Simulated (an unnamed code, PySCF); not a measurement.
System: trifluoromethane, CHF3, charge 0, multiplicity 1. SMILES: C(F)(F)F
Geometry: optimised at B3LYP-D3(BJ)/def2-TZVP (unnamed code).

Wanted: vertical ionisation energy (to the doublet state of charge +1; each state is the SCF solution reached for its spin; the molecule has degenerate orbitals, so one determinant may break the symmetry; for the doublet the Hartree-Fock reference is unstable and T1 is 0.022), in eV. Valence correlation only, unless marked. UHF or UKS for open shells. Spin-orbit coupling is left out. Non-relativistic. 

```tsv
level	program	vertical ionisation energy (eV)
HF/aug-cc-pVQZ	unnamed code	14.51
RI-HF/aug-cc-pVTZ	unnamed code	14.52
SVWN5/def2-TZVPD	unnamed code	13.94
PBE/def2-TZVPD	unnamed code	13.73
r2SCAN/def2-TZVPD	unnamed code	14.00
B3LYP/def2-TZVPD	unnamed code	14.41
PBE0/def2-TZVPD	unnamed code	14.39
BHLYP/def2-TZVPD	unnamed code	15.00
M06-2X/def2-TZVPD	PySCF	14.93
CAM-B3LYP/def2-TZVPD	unnamed code	14.67
wB97M-V/def2-TZVPD	unnamed code	14.57
wB97X-V/def2-TZVPD	unnamed code	14.58
B2PLYP/def2-TZVPD	unnamed code	14.56
RI-MP2/aug-cc-pVTZ	unnamed code	16.18
RI-MP2/aug-cc-pVQZ	unnamed code	16.26
CCSD/aug-cc-pVDZ	unnamed code	15.02
CCSD/aug-cc-pVTZ	unnamed code	15.15
CCSD(T)/aug-cc-pVDZ	unnamed code	14.84
CCSD(T)/aug-cc-pVTZ	unnamed code	14.96
```

For comparison, minus the highest occupied orbital energy (PySCF): 11.23 eV at B3LYP/def2-TZVPD, 9.66 eV at BP86/def2-TZVPD, 10.47 eV at TPSSh/def2-TZVPD.
